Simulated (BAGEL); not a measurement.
# C4H5N (3-butenenitrile) at 3 levels

We compute a comparison of 3 runs (HF/3-21G, RI-MP2/6-31G**, RI-MP2/cc-pVDZ) of C4H5N (3-butenenitrile). 

The calculation is run with BAGEL 1.2.2.

3 further runs of the same task are left out: 2 that didn't finish, 1 set aside as unsound or not needed.

### 1 Starting point

C4H5N: 10 atoms, total charge 0, spin state singlet. SMILES: `C=CCC#N`. The shape is that of a PBE0-D4/def2-TZVP optimisation. This is one conformer, not always the lowest.

Bond lengths: C1–C2 1.322 Å, C2–C3 1.502 Å, C3–C4 1.453 Å, C4–N5 1.149 Å, C1–H6 1.085 Å, C1–H7 1.083 Å, C2–H8 1.086 Å, C3–H9 1.096 Å, C3–H10 1.096 Å. Some angles: C1–C2–C3 125.6°, C2–C3–C4 113.9°, C3–C4–N5 179.2°, C1–C2–H8 120.3°, C3–C2–H8 114.1°, C2–C1–H6 121.8°, C2–C1–H7 120.8°, C2–C3–H9 110.1°, C2–C3–H10 110.1°, C4–C3–H9 108.3°.

### 2 A single-point energy at HF/3-21G (run 1)

Input file calc.json:

```json
{ "bagel" : [

{
  "title" : "molecule",
  "basis" : "3-21g",
  "df_basis" : "qzvpp-jkfit",
  "angstrom" : "true",
  "geometry" : [
    { "atom" : "C", "xyz" : [      -1.129800,      -0.688300,      -0.726400 ] },
    { "atom" : "C", "xyz" : [      -0.331500,      -0.736700,       0.326700 ] },
    { "atom" : "C", "xyz" : [       0.719500,       0.278700,       0.674500 ] },
    { "atom" : "C", "xyz" : [       0.811600,       1.377200,      -0.272100 ] },
    { "atom" : "N", "xyz" : [       0.873900,       2.238900,      -1.029700 ] },
    { "atom" : "H", "xyz" : [      -1.078900,       0.123300,      -1.444900 ] },
    { "atom" : "H", "xyz" : [      -1.863000,      -1.465500,      -0.902800 ] },
    { "atom" : "H", "xyz" : [      -0.403000,      -1.561200,       1.030500 ] },
    { "atom" : "H", "xyz" : [       0.524400,       0.697000,       1.668600 ] },
    { "atom" : "H", "xyz" : [       1.702000,      -0.202800,       0.738800 ] }
  ]
},

{
  "title" : "hf",
  "df" : "false"
},

{
  "title" : "print",
  "file" : "orbitals.molden",
  "orbitals" : "true"
}

]}
```

Launch:

```console
$ BAGEL_NUM_THREADS=1 BAGEL calc.json > calc.out
```

The program printed:

```text
* using 1 threads per process

  ===============================================================
  ===============================================================

  *** Geometry ***

  { "atom" : "C", "xyz" : [     -2.135013,     -1.300698,     -1.372697 ] },
  { "atom" : "C", "xyz" : [     -0.626444,     -1.392161,      0.617374 ] },
  { "atom" : "C", "xyz" : [      1.359658,      0.526667,      1.274620 ] },
  { "atom" : "C", "xyz" : [      1.533702,      2.602531,     -0.514194 ] },
  { "atom" : "N", "xyz" : [      1.651432,      4.230908,     -1.945851 ] },
  { "atom" : "H", "xyz" : [     -2.038826,      0.233003,     -2.730465 ] },
  { "atom" : "H", "xyz" : [     -3.520560,     -2.769394,     -1.706045 ] },
  { "atom" : "H", "xyz" : [     -0.761560,     -2.950240,      1.947363 ] },
  { "atom" : "H", "xyz" : [      0.990972,      1.317139,      3.153197 ] },
  { "atom" : "H", "xyz" : [      3.216314,     -0.383236,      1.396130 ] },

  Number of auxiliary basis functions:      467

  Since a DF basis is specified, we compute 2- and 3-index integrals:
    o Being stored without compression. Storage requirement is 0.011 GB

  Number of basis functions:       55
  Number of electrons      :       36

    * METHOD: MOLECULE                             0.19

  *** RHF ***

  === Nuclear Repulsion ===
   143.4111916783

      * DIIS with orbital gradients will be used.

  === RHF iteration (3-21g) ===
      0       -193.25216557          0.07061069           0.11
      1       -201.62864303          0.12661034           0.07
      2       -207.14444514          0.04011871           0.06
      3       -207.56156896          0.01315414           0.06
      4       -207.62892182          0.00495523           0.06
      5       -207.63648058          0.00230593           0.06
      6       -207.63783893          0.00046165           0.06
      7       -207.63792052          0.00022399           0.06
      8       -207.63794651          0.00008106           0.08
      9       -207.63795134          0.00003837           0.08
     10       -207.63795272          0.00001976           0.08
     11       -207.63795315          0.00000540           0.09
     12       -207.63795318          0.00000315           0.06
     13       -207.63795318          0.00000125           0.06
     14       -207.63795318          0.00000030           0.06
     15       -207.63795318          0.00000014           0.05
     16       -207.63795318          0.00000005           0.05
     17       -207.63795318          0.00000002           0.05
     18       -207.63795318          0.00000001           0.05
     19       -207.63795318          0.00000001           0.05
    * SCF iteration converged.

    * Permanent dipole moment:
           (    0.128721,     1.147802,    -0.949200) a.u.

    * METHOD: HF                                   1.42

    * METHOD: PRINT                                0.00

  ===============================================================
```

Wall time 1.9 s (1 thread of Intel Xeon 6975P-C (Granite Rapids), shared host); peak memory 0.078 GiB.

### 3 Energy and gradient at RI-MP2/6-31G(d,p) (density fitting with qzvpp-jkfit, cc-pv5z-ri for correlation, spherical functions) (run 2)

Input file input.json:

```json
{ "bagel" : [

{
  "title" : "molecule",
  "basis" : "6-31gss.json",
  "df_basis" : "qzvpp-jkfit",
  "angstrom" : "true",
  "geometry" : [
    { "atom" : "C", "xyz" : [      -1.129800,      -0.688300,      -0.726400 ] },
    { "atom" : "C", "xyz" : [      -0.331500,      -0.736700,       0.326700 ] },
    { "atom" : "C", "xyz" : [       0.719500,       0.278700,       0.674500 ] },
    { "atom" : "C", "xyz" : [       0.811600,       1.377200,      -0.272100 ] },
    { "atom" : "N", "xyz" : [       0.873900,       2.238900,      -1.029700 ] },
    { "atom" : "H", "xyz" : [      -1.078900,       0.123300,      -1.444900 ] },
    { "atom" : "H", "xyz" : [      -1.863000,      -1.465500,      -0.902800 ] },
    { "atom" : "H", "xyz" : [      -0.403000,      -1.561200,       1.030500 ] },
    { "atom" : "H", "xyz" : [       0.524400,       0.697000,       1.668600 ] },
    { "atom" : "H", "xyz" : [       1.702000,      -0.202800,       0.738800 ] }
  ]
},

{
  "title" : "force",
  "method" : [
    { "title" : "mp2", "ncore" : 5, "aux_basis" : "cc-pv5z-ri" }
  ]
}

]}
```

The basis set 6-31G** is read from a file made from the Basis Set Exchange's data (not shown).

Launch:

```console
$ BAGEL_NUM_THREADS=1 BAGEL input.json > input.out
```

The program printed:

```text
* using 1 threads per process

  ===============================================================
  ===============================================================

  *** Geometry ***

  { "atom" : "C", "xyz" : [     -2.135013,     -1.300698,     -1.372697 ] },
  { "atom" : "C", "xyz" : [     -0.626444,     -1.392161,      0.617374 ] },
  { "atom" : "C", "xyz" : [      1.359658,      0.526667,      1.274620 ] },
[... 6 lines of this table left out ...]
  { "atom" : "H", "xyz" : [      3.216314,     -0.383236,      1.396130 ] },

  Number of auxiliary basis functions:      467

  Since a DF basis is specified, we compute 2- and 3-index integrals:
    o Being stored without compression. Storage requirement is 0.034 GB

[... 20 lines left out ...]
    * SCF iteration converged.
[... 1 line left out ...]
    * Permanent dipole moment:
[... 13 lines left out ...]
      MP2 correlation energy:   -0.6815805711
[... 1 line left out ...]
    * Permanent dipole moment: MP2 unrelaxed
[... 10 lines left out ...]
    * Permanent dipole moment: MP2 relaxed
[... 45 lines left out ...]
    * METHOD: FORCE                                9.91

  ===============================================================
```

Run time: 11 s. Hardware: 1 thread of Intel Xeon 6975P-C (Granite Rapids), shared host; peak memory 0.48 GiB.

### 4 Energy and gradient at RI-MP2/cc-pVDZ (density fitting with cc-pvtz-jkfit, cc-pvdz-ri for correlation) (run 3)

Edit input.json of step 3 so:

```diff
@@ -4,5 +4,5 @@
   "title" : "molecule",
-  "basis" : "6-31gss.json",
-  "df_basis" : "qzvpp-jkfit",
-  "angstrom" : "true",
+  "basis" : "cc-pvdz.json",
+  "df_basis" : "cc-pvtz-jkfit",
+  "angstrom" : true,
   "geometry" : [
@@ -24,3 +24,3 @@
   "method" : [
-    { "title" : "mp2", "ncore" : 5, "aux_basis" : "cc-pv5z-ri" }
+    { "title" : "mp2", "ncore" : 5, "aux_basis" : "cc-pvdz-ri" }
   ]
```

The basis set cc-pVDZ is read from a file made from the Basis Set Exchange's data (not shown).

Launch:

```console
$ BAGEL_NUM_THREADS=1 BAGEL input.json > input.out
```

The program printed:

```text
* using 1 threads per process

  ===============================================================
  ===============================================================

  *** Geometry ***

  { "atom" : "C", "xyz" : [     -2.135013,     -1.300698,     -1.372697 ] },
  { "atom" : "C", "xyz" : [     -0.626444,     -1.392161,      0.617374 ] },
  { "atom" : "C", "xyz" : [      1.359658,      0.526667,      1.274620 ] },
[... 6 lines of this table left out ...]
  { "atom" : "H", "xyz" : [      3.216314,     -0.383236,      1.396130 ] },

  Number of auxiliary basis functions:      545

  Since a DF basis is specified, we compute 2- and 3-index integrals:
    o Being stored without compression. Storage requirement is 0.039 GB

[... 20 lines left out ...]
    * SCF iteration converged.
[... 1 line left out ...]
    * Permanent dipole moment:
[... 13 lines left out ...]
      MP2 correlation energy:   -0.6799906982
[... 1 line left out ...]
    * Permanent dipole moment: MP2 unrelaxed
[... 10 lines left out ...]
    * Permanent dipole moment: MP2 relaxed
[... 45 lines left out ...]
    * METHOD: FORCE                                3.92

  ===============================================================
```

It took 4.5 s on 1 thread of Intel Xeon 6975P-C (Granite Rapids), shared host; peak memory 0.27 GiB.

### 5 All runs side by side

```tsv
run	level	integral approximation	task	energy (Eh)	dipole moment (D)	wall time
1	HF/3-21G	none	energy	-207.637953	3.80	1.9 s
2	RI-MP2/6-31G** (density fitting with qzvpp-jkfit, cc-pv5z-ri for correlation, spherical functions)	qzvpp-jkfit	gradient	-209.490721	3.60	11 s
3	RI-MP2/cc-pVDZ (density fitting with cc-pvtz-jkfit, cc-pvdz-ri for correlation)	cc-pvtz-jkfit	gradient	-209.499916	3.50	4.5 s
```

### 6 Results

| quantity | value |
| --- | --- |
| run 3: total energy | -209.49992 Eh |
| run 3: dipole moment (of the density that the program reports) | 3.50 D |
| run 3: correlation energy (5 core orbitals frozen) | -680.0 mEh |
| run 3: largest force on an atom | 4.147 eV/Å |

In words: The dipole moment (its size) runs from 3.50 D (RI-MP2/cc-pVDZ) to 3.80 D (HF/3-21G). The two ends differ in method and basis. All runs together took 17 s, the longest 11 s.
